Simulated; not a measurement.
**Abstraction of Cl: SiH2(CH3)Cl + CF3 → SiH2(CH3) + CClF3**

Species: SiH2(CH3)Cl ((chlorosilyl)methane), singlet; CF3 (trifluoromethyl radical) `F[C](F)F`, doublet; SiH2(CH3), doublet; CClF3 `FC(F)(F)Cl`, singlet. A radical takes Cl: the energy is the difference in strength between the Si–Cl bond broken and the C–Cl bond made.

Shapes, held fixed at every level: PBE0-D4/def2-TZVP. Programs: an electronic-structure code. The zero-point and thermal change to 298 K, harmonic and unscaled (PBE0-D4/def2-TZVP), is -2.9 kJ/mol.

| level | kind | ΔH(298 K) (kJ/mol) | less CCSD(T)/CBS estimate | core time (sum over the molecules) |
| --- | --- | --- | --- | --- |
| HF/def2-SVP | Hartree–Fock | +129.4 | +21.7 | – |
| HF/def2-TZVPP | Hartree–Fock | +138.7 | +31.0 | – |
| SPW92/def2-TZVPP | LDA | +78.2 | -29.5 | 9.4 s |
| B3LYP-D4/def2-TZVPP | global hybrid | +110.5 | +2.8 | 25 s |
| r2SCAN0-D4/def2-TZVPP | global hybrid | +112.4 | +4.7 | 35 s |
| wB97X-V/def2-TZVPP | range-separated hybrid | +109.3 | +1.6 | 51 s |
| CCSD(T)/def2-SVP | coupled cluster or CI | +87.8 | -19.9 | 11 s |
| CCSD(T)/CBS estimate | coupled cluster or CI | +107.7 | 0.0 | 5.1 min |

The highest level, CCSD(T)/CBS estimate, gives ΔH(298 K) = +107.7 kJ/mol; the levels span +78.2 to +138.7. The column of differences is taken from that level and isn't an error. No measured value is set beside it here. Open shells run unrestricted unless RO is named. The CBS estimate extrapolates MP2 from def2-TZVPP and def2-QZVPP and adds CCSD(T) − MP2 in the triple-zeta set, cores frozen. Core time is wall time times threads, on shared x86 and Arm servers, and rough.

Run times: 28 of the runs behind this (inputs of 4 to 8 atoms) took 0.7 to 74 s of wall time each (median 4.4 s), on 2 threads (processor not recorded). Of these: CCSD(T)/def2-SVP single point (4 runs), 1 to 2 s each; r2SCAN0-D4/def2-TZVPP single point (4 runs), 2.2 to 6.5 s each; wB97X-V/def2-TZVPP single point (4 runs), 3.2 to 9.5 s each; PBE0-D4/def2-TZVP vibrational analysis (4 runs), 20 to 74 s each. The times give a sense of scale, and aren't a controlled comparison. The program was a development build.
